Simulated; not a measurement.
# (HBe-mu-Cl)2 (Be₂H₂Cl₂): reading failed and doubtful runs

Aim: try 2 inputs for (HBe-mu-Cl)2 (Be₂H₂Cl₂) as typed, read how each ends, and find what has to change.

Method: the settings change from run to run; program: unnamed code, Gaussian basis.

### 1 The molecule

The geometry comes from an earlier relaxation with PBE0-D4 in a triple-zeta def2 set; it is a stationary point.

6 atoms, charge 0, spin multiplicity 1.

Atoms are counted from 1 here; the program's logs count them from 0.

Bond lengths: Be1–H2 1.336 Å, Be1–Cl3 2.003 Å, Be1–Cl6 2.003 Å, Cl3–Be4 2.003 Å, Be4–H5 1.336 Å, Be4–Cl6 2.003 Å. Angles: H2–Be1–Cl3 129.9°, H2–Be1–Cl6 129.9°, Cl3–Be1–Cl6 100.1°, Be1–Cl3–Be4 79.9°, Cl3–Be4–H5 129.9°, Cl3–Be4–Cl6 100.1°, H5–Be4–Cl6 129.9°, Be1–Cl6–Be4 79.9°.

### 2 Attempt 1

The input, in.yaml:

```yaml
crystal:
  periodic: [false, false, false]
  atoms:
    - {symbol: Be, position_ang: [0.612102, -0.369872, -1.068315]}
    - {symbol: H, position_ang: [1.248026, -0.754325, -2.178506]}
    - {symbol: Cl, position_ang: [-0.232551, 1.388394, -0.613955]}
    - {symbol: Be, position_ang: [-0.612075, 0.369878, 1.068330]}
    - {symbol: H, position_ang: [-1.248256, 0.754246, 2.178399]}
    - {symbol: Cl, position_ang: [0.232755, -1.388320, 0.614047]}
basis:
  gaussian: {orbitals: def2-SVP}
hamiltonian: {xc: {name: CCSD(T)}}
scf: {lower_state_search: full}
output: {forces: true}
```

Command:

```sh
$ dft run in.yaml --threads 4 --pin off --events-out ev --progress --plain --max-ram 3916MiB
```

The program printed:

```text
Error: YAML parse error: error: line 12 column 19: hamiltonian.xc: no functional is named "CCSD(T)"; the names, which are not case-sensitive, are SVWN5, SPW92, PBE, PBE0, PBEsol, revPBE, revPBE0, RPBE, rPW86-PBE, HSE06, wPBEh, LC-wPBE, HISS, HF, BLYP, B3LYP, B3LYP5, BHLYP, CAM-B3LYP, r2SCAN, r2SCANh, r2SCAN0, r2SCAN50, B97, wB97, wB97X, wB97X-V, B97M-V, wB97M-V, B2PLYP, B2GP-PLYP, PBE0-DH, PBE-QIDH
  --> <input>:12:19
   |
10 | basis:
11 |   gaussian: {orbitals: def2-SVP}
12 | hamiltonian: {xc: {name: CCSD(T)}}
   |                   ^ hamiltonian.xc: no functional is named "CCSD(T)"; the names, which are not case-sensitive, are SVWN5, SPW92, PBE, PBE0, PBEsol, revPBE, revPBE0, RPBE, rPW86-PBE, HSE06, wPBEh, LC-wPBE, HISS, HF, BLYP, B3LYP, B3LYP5, BHLYP, CAM-B3LYP, r2SCAN, r2SCANh, r2SCAN0, r2SCAN50, B97, wB97, wB97X, wB97X-V, B97M-V, wB97M-V, B2PLYP, B2GP-PLYP, PBE0-DH, PBE-QIDH
13 | scf: {lower_state_search: full}
14 | output: {forces: true}
   |
```

Wall time 0.05 s (4 threads of Arm Neoverse V1, shared host).

Diagnosis: Refused before any calculation. The method's name isn't one that the program takes here. Fix: set xc to hf, put the coupled-cluster method under correlation, and drop any dispersion key.

### 3 Attempt 2

The input, in.yaml:

```yaml
crystal:
  periodic: [false, false, false]
  atoms:
    - {symbol: Be, position_ang: [0.612102, -0.369872, -1.068315]}
    - {symbol: H, position_ang: [1.248026, -0.754325, -2.178506]}
    - {symbol: Cl, position_ang: [-0.232551, 1.388394, -0.613955]}
    - {symbol: Be, position_ang: [-0.612075, 0.369878, 1.068330]}
    - {symbol: H, position_ang: [-1.248256, 0.754246, 2.178399]}
    - {symbol: Cl, position_ang: [0.232755, -1.388320, 0.614047]}
basis:
  gaussian: {orbitals: "6-31G*"}
magnetization: {spin_polarized: true, initial_magnetization: 1}
hamiltonian: {xc: {name: wPBEh}}
```

Same command.

The program printed:

```text
Error: a molecule whose nuclei and cores have a total charge of 44 cannot have a net charge of 0 together with 1 unpaired electrons
```

It took 0.05 s on 4 threads of Arm Neoverse V1, shared host.

**Diagnosis.** The program refused the input. The number of unpaired electrons doesn't fit the electron count. Fix: make charge and initial_magnetization agree: an even electron count takes an even number of unpaired electrons.

### 4 How the tries ended

```csv
attempt,level,ended,cause,time
1,CCSD(T)/def2-SVP,refused,the method's name isn't one that the program takes here,0.05 s
2,wPBEh/6-31G*,refused,the number of unpaired electrons doesn't fit the electron count,0.05 s
```

2 refused. A refusal costs next to no computing time.
